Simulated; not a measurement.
**Molecular dynamics of ClH₄NSi**

The input (input.yaml):

```yaml
crystal:
  periodic: [false, false, false]
  atoms:
    - { symbol: Si, position_ang: [-0.049251, -0.035587, -0.026299] }
    - { symbol: H, position_ang: [-0.094226, 0.025322, 1.441907] }
    - { symbol: Cl, position_ang: [1.988788, -0.078772, -0.522852] }
    - { symbol: H, position_ang: [-0.583572, 1.163615, -0.687946] }
    - { symbol: "N", position_ang: [-0.926401, -1.402872, -0.549402] }
    - { symbol: H, position_ang: [-0.889918, -2.27504, -0.053781] }
    - { symbol: H, position_ang: [-1.195819, -1.526167, -1.508527] }
basis:
  gaussian: { orbitals: def2-SVPD }
hamiltonian:
  xc: { name: BHLYP }
  dispersion: d4
md:
  timestep: 0.5
  n_steps: 100
  ensemble: nvt_langevin
  temperature: 500.0
  initial_velocities: maxwell_boltzmann
  seed: 858936
  friction: 0.05
```

Command:

```bash
$ dft run input.yaml --threads 2 --pin off --max-ram 3072MiB --backend cpu --events-out ev --progress --plain --runs-dir out
```

It starts from a relaxed structure.

Output, in part (step lines, the closing report, with atoms numbered from 0):

```
md step     0: t =     0.00 fs  T =   428.6 K  F+E_penalty+E_count = -21949.69649405 eV  E_kin = 0.387780 eV  (23 SCF iters)
[... lines left out ...]
Total energy: -21949.39227557 eV, -806.6252882946 hartree
Atom 0 at    -0.001232     0.160266    -0.059463 Å, force    -0.961457     0.304999     1.793178 eV/Å
Atom 1 at    -0.177148     0.358075     1.445560 Å, force     0.046366    -0.138529    -0.779952 eV/Å
Atom 2 at     1.972196    -0.146007    -0.315586 Å, force     1.479665    -0.039650    -0.190411 eV/Å
Atom 3 at    -0.420368     1.388905    -0.685609 Å, force    -0.257485     0.440852    -0.500094 eV/Å
Atom 4 at    -0.685683    -1.243739    -0.703487 Å, force    -0.318247    -1.383365    -0.278487 eV/Å
Atom 5 at    -0.154392    -2.084035    -0.541257 Å, force     0.272018     0.095366    -0.066566 eV/Å
Atom 6 at    -1.625470    -1.555752    -0.863172 Å, force    -0.260860     0.720327     0.022332 eV/Å
Dipole moment:    -0.423343    -0.203582     0.002720 e Å
```

The steps, from the saved trajectory:

```json
{"time (fs)": "0", "T (K)": "429", "potential energy less start (eV)": "0.000"}
{"time (fs)": "1.5", "T (K)": "393", "potential energy less start (eV)": "0.030"}
{"time (fs)": "3", "T (K)": "312", "potential energy less start (eV)": "0.077"}
{"time (fs)": "4.5", "T (K)": "390", "potential energy less start (eV)": "0.097"}
{"time (fs)": "6", "T (K)": "518", "potential energy less start (eV)": "0.110"}
{"time (fs)": "7.5", "T (K)": "504", "potential energy less start (eV)": "0.160"}
{"time (fs)": "9", "T (K)": "486", "potential energy less start (eV)": "0.130"}
{"time (fs)": "10.5", "T (K)": "397", "potential energy less start (eV)": "0.141"}
{"time (fs)": "12", "T (K)": "481", "potential energy less start (eV)": "0.182"}
{"time (fs)": "13.5", "T (K)": "573", "potential energy less start (eV)": "0.188"}
{"time (fs)": "15", "T (K)": "486", "potential energy less start (eV)": "0.270"}
{"time (fs)": "16.5", "T (K)": "369", "potential energy less start (eV)": "0.353"}
{"time (fs)": "18", "T (K)": "444", "potential energy less start (eV)": "0.257"}
{"time (fs)": "19.5", "T (K)": "380", "potential energy less start (eV)": "0.296"}
{"time (fs)": "21", "T (K)": "319", "potential energy less start (eV)": "0.325"}
{"time (fs)": "22.5", "T (K)": "417", "potential energy less start (eV)": "0.312"}
{"time (fs)": "24", "T (K)": "346", "potential energy less start (eV)": "0.302"}
{"time (fs)": "25.5", "T (K)": "347", "potential energy less start (eV)": "0.248"}
{"time (fs)": "27", "T (K)": "385", "potential energy less start (eV)": "0.237"}
{"time (fs)": "28.5", "T (K)": "437", "potential energy less start (eV)": "0.295"}
{"time (fs)": "30", "T (K)": "433", "potential energy less start (eV)": "0.275"}
{"time (fs)": "31.5", "T (K)": "466", "potential energy less start (eV)": "0.202"}
{"time (fs)": "33", "T (K)": "395", "potential energy less start (eV)": "0.215"}
{"time (fs)": "34.5", "T (K)": "409", "potential energy less start (eV)": "0.229"}
{"time (fs)": "36", "T (K)": "448", "potential energy less start (eV)": "0.243"}
{"time (fs)": "37.5", "T (K)": "378", "potential energy less start (eV)": "0.299"}
{"time (fs)": "39", "T (K)": "335", "potential energy less start (eV)": "0.334"}
{"time (fs)": "40.5", "T (K)": "437", "potential energy less start (eV)": "0.332"}
{"time (fs)": "42", "T (K)": "505", "potential energy less start (eV)": "0.313"}
{"time (fs)": "43.5", "T (K)": "385", "potential energy less start (eV)": "0.391"}
{"time (fs)": "45", "T (K)": "378", "potential energy less start (eV)": "0.389"}
{"time (fs)": "46.5", "T (K)": "404", "potential energy less start (eV)": "0.395"}
{"time (fs)": "48", "T (K)": "409", "potential energy less start (eV)": "0.400"}
{"time (fs)": "49.5", "T (K)": "557", "potential energy less start (eV)": "0.322"}
```

All steps were run. The mean temperature of the second half is 15 % below the set value. A run of 0.05 ps of so small a system gives no equilibrium averages.

The same pairs are bonded in the first frame and the last. Pairs count as bonded within 1.25 times the sum of covalent radii (0.12 Å more for H–H).

Last frame:

```xyz
7
Properties=species:S:1:pos:R:3
Si -0.001 0.160 -0.059
H -0.177 0.358 1.446
Cl 1.972 -0.146 -0.316
H -0.420 1.389 -0.686
N -0.686 -1.244 -0.704
H -0.154 -2.084 -0.541
H -1.625 -1.556 -0.863
```

Time of the run: 2.9 min on 2 threads of Arm Neoverse V2, with other jobs on the host, peak memory 0.2 GiB.
